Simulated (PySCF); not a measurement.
These compounds are isomers of formula C4H8O.

A. SMILES CC(C)C=O
B. `C[C@@H]1O[C@H]1C`
C. SMILES OC1CCC1

Spectrum 1. ¹³C{¹H} NMR (computed): δ 209.8 (CH), 44.9 (CH), 18.1 (CH3).

Spectrum 2. ¹³C{¹H} NMR (computed): δ 69.9 (CH), 32.6 (CH2), 12.0 (CH2).

Spectrum 3. ¹³C{¹H} NMR (computed): δ 52.4 (CH), 20.1 (CH3).

- GIAO PBE0/pcSseg-1 shieldings
- couplings computed with B3LYP/pcJ-1 (spin–dipole term left out of most H,H and C,H couplings)
- coordinates at the GFN2-xTB level
- program: PySCF 2.14.0 with density-fitted response routines
- no solvent model, averaged over atoms made equivalent by symmetry, fast rotation or ring inversion, non-relativistic Hamiltonian, single conformer

Referencing at the same level of theory: TMS for ¹³C. Shifts are as computed. Against solution values, carbons near 30 ppm lie about +3 ppm off and those near 130 ppm about +5 ppm. Of 1211 compounds with measured shifts, 218 miss one by over three times the rms of a fit or turn the order of signals round; such compounds aren't used in these exercises.

Q: Which spectrum belongs to which compound?

A: 1–A, 2–C, 3–B.

- Spectrum 1 (A): 3 ¹³C signals; δC 209.8 is an aldehyde carbonyl carbon; δC 44.9 is an sp3 CH α to a carbonyl.
- Spectrum 2 (C): 3 ¹³C signals; δC 69.9 is an sp3 CH bonded to O; δC 32.6 is an sp3 CH2 in a ring.
- Spectrum 3 (B): 2 ¹³C signals; δC 52.4 is an epoxide ring carbon; δC 20.1 is a methyl carbon.

Wall times with 13 atoms in the input: PBE0/pcSseg-1 NMR shielding (3 runs), 8.6 to 18 s each; B3LYP/pcJ-1 indirect spin-spin coupling (3 runs), 18 to 35 s each. They ran on one thread (processor not recorded). This isn't a like-for-like benchmark.
